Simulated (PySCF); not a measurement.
Compound: nitrosyl chloride, ClNO.
Bonds: O1–N2 (double), N2–Cl3.

The same species was optimised twice, with GFN2-xTB and with PBE0-D3(BJ)/def2-SVP (PySCF), and the same property calculations (PySCF, gas phase) were run on both structures.

```csv
coordinate,GFN2-xTB,PBE0-D3(BJ)/def2-SVP,change
N2–Cl3 (Å),1.792,1.961,+0.169
O1=N2 (Å),1.163,1.130,-0.033
O1–N2–Cl3 (°),115.6,114.0,-1.6
```

Rotational constants: A = 92863, B = 6456, C = 6036 MHz (GFN2-xTB) against A = 89431, B = 5785, C = 5434 MHz (PBE0-D3(BJ)/def2-SVP). Point groups within 0.08 Å: Cs and Cs.

On the GFN2-xTB structure: HOMO (eV) -8.54 [PBE0/pcSseg-1]; LUMO (eV) -3.53 [PBE0/pcSseg-1]; dipole (D) 0.45 [PBE0/pcSseg-1]; GIAO shielding of O1 (ppm) -963.6 [PBE0/pcSseg-1]; GIAO shielding of N2 (ppm) -489.5 [PBE0/pcSseg-1]; GIAO shielding of Cl3 (ppm) -420.1 [PBE0/pcSseg-1].

**Question.** What do these properties become on the PBE0-D3(BJ)/def2-SVP structure?

**Answer.** 
```
                                    property          level  on GFN2-xTB  on PBE0-D3(BJ)/def2-SVP  change
                                   HOMO (eV)  PBE0/pcSseg-1        -8.54                    -8.70   -0.16
                                   LUMO (eV)  PBE0/pcSseg-1        -3.53                    -3.79   -0.26
                                  dipole (D)  PBE0/pcSseg-1         0.45                     1.88   +1.43
energy, GFN2-xTB geometry as zero (kcal/mol)  PBE0/pcSseg-1          0.0                     -3.8    -3.8
                  GIAO shielding of O1 (ppm)  PBE0/pcSseg-1       -963.6                   -820.6  +143.0
                  GIAO shielding of N2 (ppm)  PBE0/pcSseg-1       -489.5                   -449.8   +39.7
                 GIAO shielding of Cl3 (ppm)  PBE0/pcSseg-1       -420.1                   -592.2  -172.1
```

The heavy atoms differ by 0.071 Å rms after alignment. Among all bonds N2–Cl3 changes most (+0.169 Å). Changes are differences of the printed values. Neither structure is proved a minimum here.

Wall time of the runs with 3 atoms in the input: PBE0/pcSseg-1 NMR shielding (2 runs), 2.4 to 2.5 s each; PBE0-D3(BJ)/def2-SVP geometry optimisation, 2.5 s. They ran on one thread of Arm Neoverse V2 (where recorded). The times give a sense of scale, and aren't a controlled comparison. Some hosts were shared with other jobs.
